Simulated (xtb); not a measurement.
# C3H9P (trimethylphosphine) at 3 levels

We compute a comparison of 3 runs (GFN-FF, GFN2-xTB, GFN0-xTB) of C3H9P (trimethylphosphine). 

Program for the calculation: xtb 6.7.1.

2 further runs of the same task are left out: 2 set aside as unsound or not needed.

## 1. The molecule

The species is C3H9P (13 atoms), meant as a singlet with charge 0. As SMILES, `CP(C)C`. The coordinates come from a GFN2-xTB relaxation.

Bond lengths: C1–P2 1.854 Å, P2–C3 1.854 Å, P2–C4 1.853 Å, C1–H5 1.088 Å, C1–H6 1.088 Å, C1–H7 1.090 Å, C3–H8 1.090 Å, C3–H9 1.088 Å, C3–H10 1.088 Å, C4–H11 1.088 Å, C4–H12 1.088 Å, C4–H13 1.090 Å. Some angles: C1–P2–C3 97.9°, C1–P2–C4 97.9°, C3–P2–C4 97.9°, P2–C1–H5 109.1°, P2–C1–H6 109.0°, P2–C1–H7 111.4°, P2–C3–H8 111.4°, P2–C3–H9 109.1°, P2–C3–H10 109.1°, P2–C4–H11 109.1°.

## 2. Energy and forces at GFN-FF (run 1)

The input, .CHRG:

```
0
```

The input, .UHF:

```
0
```

The input, geom.xyz:

```xyz
13
C3H9P
C     -0.50956000     1.41805000    -0.58063000
P      0.67013000    -0.00783000    -0.68472000
C      1.18562000    -0.04219000     1.09542000
C     -0.57718000    -1.37710000    -0.61612000
H     -1.03558000     1.51501000    -1.52839000
H      0.05362000     2.33261000    -0.40536000
H     -1.23241000     1.27736000     0.22234000
H      0.32297000     0.00254000     1.75977000
H      1.74362000    -0.95694000     1.28607000
H      1.83924000     0.80498000     1.29238000
H     -0.05659000    -2.32874000    -0.52862000
H     -1.14950000    -1.38275000    -1.54092000
H     -1.25438000    -1.25500000     0.22878000
```

Started as:

```console
xtb geom.xyz --gff --grad > geom.out 2> xtb.err
```

The log of the run:

```text
* xtb version 6.7.1
[...]
         ::                     SUMMARY                     ::
         :::::::::::::::::::::::::::::::::::::::::::::::::::::
         :: total energy              -1.694451422106 Eh    ::
         :: gradient norm              0.021145934427 Eh/a0 ::
         ::.................................................::
         :: bond energy               -1.759530046056 Eh    ::
         :: angle energy               0.003295043868 Eh    ::
         :: torsion energy             0.000334187156 Eh    ::
         :: repulsion energy           0.072077742117 Eh    ::
         :: electrostat energy        -0.004003977777 Eh    ::
         :: dispersion energy         -0.006361487049 Eh    ::
         :: HB energy                  0.000000000000 Eh    ::
         :: XB energy                  0.000000000000 Eh    ::
         :: bonded atm energy         -0.000262884364 Eh    ::
         :: external energy            0.000000000000 Eh    ::
         :: add. restraining           0.000000000000 Eh    ::
         :: total charge               0.000000000000 e     ::
[...]
molecular dipole:
                 x           y           z       tot (Debye)
 q only:       -0.035       0.000       0.036       0.127
           -------------------------------------------------
          | TOTAL ENERGY               -1.694451422106 Eh   |
          | GRADIENT NORM               0.021145934427 Eh/α |
           -------------------------------------------------
########################################################################
[WARNING] Runtime exception occurred
-1- gfnff_setup: Could not read topology file.
########################################################################
[...]
```

Standard error:

```text
normal termination of xtb
```

Wall time 0.014 s (1 thread of Arm Neoverse V1, shared host).

## 3. Energy and forces at GFN2-xTB (run 2)

The input, xcontrol:

```
$chrg 0
$spin 0
$end
```

The input, start.xyz:

```xyz
13
C3H9P
C     -0.50956000     1.41805000    -0.58063000
P      0.67013000    -0.00783000    -0.68472000
C      1.18562000    -0.04219000     1.09542000
C     -0.57718000    -1.37710000    -0.61612000
H     -1.03558000     1.51501000    -1.52839000
H      0.05362000     2.33261000    -0.40536000
H     -1.23241000     1.27736000     0.22234000
H      0.32297000     0.00254000     1.75977000
H      1.74362000    -0.95694000     1.28607000
H      1.83924000     0.80498000     1.29238000
H     -0.05659000    -2.32874000    -0.52862000
H     -1.14950000    -1.38275000    -1.54092000
H     -1.25438000    -1.25500000     0.22878000
```

Started as:

```console
xtb start.xyz --gfn 2 --json -I xcontrol --grad -P 1 > start.out
```

The log of the run (excerpt; [...] marks lines left out):

```text
* xtb version 6.7.1
[...]
          :  # basis functions                  31          :
[...]
          :  # electrons                        26          :
[...]
          :  Hamiltonian                  GFN2-xTB          :
[...]
          :  net charge                          0          :
          :  unpaired electrons                  0          :
[...]
   *** convergence criteria satisfied after 8 iterations ***
[...]
         ::                     SUMMARY                     ::
         :::::::::::::::::::::::::::::::::::::::::::::::::::::
         :: total energy             -13.519887796652 Eh    ::
         :: gradient norm              0.000817107323 Eh/a0 ::
         :: HOMO-LUMO gap              6.055618371596 eV    ::
         ::.................................................::
         :: SCC energy               -13.702070410184 Eh    ::
         :: -> isotropic ES            0.004449517356 Eh    ::
         :: -> anisotropic ES          0.003716573733 Eh    ::
         :: -> anisotropic XC          0.009925492430 Eh    ::
         :: -> dispersion             -0.007078777550 Eh    ::
         :: repulsion energy           0.182182613532 Eh    ::
         :: add. restraining           0.000000000000 Eh    ::
         :: total charge              -0.000000000000 e     ::
         :::::::::::::::::::::::::::::::::::::::::::::::::::::
[...]
        13        2.0000           -0.3692608             -10.0481 (HOMO)
        14                         -0.1467209              -3.9925 (LUMO)
[...]
molecular dipole:
                 x           y           z       tot (Debye)
 q only:       -0.223       0.003       0.228
   full:       -0.522       0.006       0.533       1.896
molecular quadrupole (traceless):
[...]
          | TOTAL ENERGY              -13.519887796652 Eh   |
          | GRADIENT NORM               0.000817107323 Eh/α |
          | HOMO-LUMO GAP               6.055618371596 eV   |
           -------------------------------------------------
[...]
```

Standard error:

```text
normal termination of xtb
```

Run time: 0.026 s. Hardware: 1 thread of Arm Neoverse V1, shared host.

## 4. Energy and gradient at GFN0-xTB (run 3)

The input, mol.xyz:

```xyz
13
start
C     -0.50956     1.41805    -0.58063
P      0.67013    -0.00783    -0.68472
C      1.18562    -0.04219     1.09542
C     -0.57718    -1.37710    -0.61612
H     -1.03558     1.51501    -1.52839
H      0.05362     2.33261    -0.40536
H     -1.23241     1.27736     0.22234
H      0.32297     0.00254     1.75977
H      1.74362    -0.95694     1.28607
H      1.83924     0.80498     1.29238
H     -0.05659    -2.32874    -0.52862
H     -1.14950    -1.38275    -1.54092
H     -1.25438    -1.25500     0.22878
```

Started as:

```console
xtb mol.xyz --grad --gfn 0 > run.log
```

The log of the run (excerpt; [...] marks lines left out):

```text
* xtb version 6.7.1
[...]
          :  # basis functions                  40          :
[...]
          :  # electrons                        26          :
[...]
 Zeroth order Hamiltonian       ...        0 min,  0.000 sec ( 13.911%)
[...]
         ::                     SUMMARY                     ::
         :::::::::::::::::::::::::::::::::::::::::::::::::::::
         :: total energy             -13.771955279485 Eh    ::
         :: gradient norm              0.008378788523 Eh/a0 ::
         :: HOMO-LUMO gap              4.976333545754 eV    ::
         ::.................................................::
         :: H0 energy                -13.946864068112 Eh    ::
         :: repulsion energy           0.202653211625 Eh    ::
         :: electrostat energy        -0.024438880787 Eh    ::
         :: -> Gsolv                   0.000000000000 Eh    ::
         ::    -> Gsasa                0.000000000000 Eh    ::
         ::    -> Gshift               0.000000000000 Eh    ::
         :: dispersion energy         -0.003305542211 Eh    ::
         :: short-range corr.          0.000000000000 Eh    ::
         :: add. restraining           0.000000000000 Eh    ::
         :: total charge              -0.000000000000 e     ::
         :::::::::::::::::::::::::::::::::::::::::::::::::::::
[...]
        13        2.0000           -0.4053419             -11.0299 (HOMO)
        14                         -0.2224650              -6.0536 (LUMO)
[...]
          | TOTAL ENERGY              -13.771955279485 Eh   |
          | GRADIENT NORM               0.008378788523 Eh/α |
          | HOMO-LUMO GAP               4.976333545754 eV   |
           -------------------------------------------------
[...]
```

Standard error:

```text
normal termination of xtb
```

It took 0.026 s on 1 thread of Arm Neoverse V1, shared host.

## 5. All runs side by side

```csv
run,level,energy (Eh),dipole moment (D),dispersion energy (kJ/mol),largest force (eV/Å),wall time
1,GFN-FF,-1.694451,0.13,-16.70,0.687,0.014 s
2,GFN2-xTB,-13.519888,1.90,-18.59,0.024,0.026 s
3,GFN0-xTB,-13.771955,0.99,-8.68,0.321,0.026 s
```

## 6. Outcome

| quantity | value |
| --- | --- |
| run 3: total energy | -13.77196 Eh |
| run 3: dipole moment | 0.99 D |
| run 3: HOMO energy | -11.03 eV |
| run 3: LUMO energy | -6.05 eV |
| run 3: HOMO–LUMO gap | 4.98 eV |
| run 3: dispersion energy | -8.68 kJ/mol |
| run 3: largest force on an atom | 0.321 eV/Å |
| run 3: mean polarisability (D4 model) | 65.4 bohr³ |

What this shows: The dipole moment (its size) runs from 0.13 D (GFN-FF) to 1.90 D (GFN2-xTB). Force-field and semi-empirical energies have zeros of their own, so their totals don't compare. All runs together took 0.066 s, the longest 0.026 s.
